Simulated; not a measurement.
## How the TO phonon frequency at L of rock-salt NaCl moves with the method

No measured value is used here.

```json
[
 {"level (code)": "LDA", "value (cm⁻¹)": "153", "cell (Å³/atom)": "20.39"},
 {"level (code)": "PBE", "value (cm⁻¹)": "125", "cell (Å³/atom)": "23.10"},
 {"level (code)": "PBEsol", "value (cm⁻¹)": "137", "cell (Å³/atom)": "21.97"},
 {"level (code)": "r²SCAN", "value (cm⁻¹)": "142", "cell (Å³/atom)": "22.04"}
]
```

Each level is taken at its own relaxed cell. Cutoffs differ between the levels. The program's density-functional and Hartree–Fock values are scalar-relativistic unless marked +SOC, with PAW data made under PBE.

The program is a quantum-chemistry and plane-wave code.
